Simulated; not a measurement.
# What a trial cell of BBr relaxes into

The calculation used DFT PBE, scalar-relativistic, plane waves, PAW. Cutoff 420 eV, Γ-centred k mesh, Gaussian smearing, no spin polarisation in the final step.

This is the end of a relaxation of cell and atoms.

```xyz
2
Lattice="0.0000 2.6553 2.6553 2.6553 0.0000 2.6553 2.6553 2.6553 0.0000" Properties=species:S:1:pos:R:3 pbc="T T T"
B     0.0000    0.0000    0.0000
Br    2.6553    2.6553    2.6553
```

Formation energies are uncorrected and refer to the elements' standard structures at the same level.

Question: What space group does it have?

Answer: Fm-3m (No. 225). Conventional cell: a = 5.311 Å. Around B lie 6 Br at 2.66 Å; Br has 6 B at 2.66 Å.

Question: What is its formation energy per atom?

Answer: 1.570 eV/atom.

Question: Is it a metal?

Answer: No, the gap on the 12×12×12 mesh is 0.27 eV.

The final run used a 12×12×12 mesh on its 2-atom cell and 0.02 eV smearing. The cell came from a trial start, so BBr may not exist in this structure.

Cost: 3 runs of about 0.34 core-minutes in all, on Arm Neoverse V2 (shared hosts).